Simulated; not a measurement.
Rock-salt BaO: smallest direct gap on the k points sampled by level of theory

No measured gap is used here.

```tsv
level (code)	value (eV)
LDA+SOC	1.86
BLYP	2.18
PBE+SOC	2.00
PBEsol+SOC	1.89
RPBE	2.16
B3LYP (VWN-RPA form)	3.77
HSE06+SOC	3.27
PBE0	4.05
Hartree–Fock	10.66
G0W0@PBE	3.63 ± 0.001
```

Computed values are for a static lattice. Levels without +SOC have no spin–orbit coupling; where heavier elements are present it shifts gaps, mostly down, and can invert bands.  The ± on the G0W0 value covers only the spread of its basis extrapolation and the last step in k mesh, not the error of the method or of the PAW data, which can be far larger. Values are at the measured cell. Cutoffs and k meshes differ between the levels. The program's density-functional and Hartree–Fock values are scalar-relativistic unless marked +SOC, with PAW data made under PBE.

The program is a quantum-chemistry and plane-wave code.
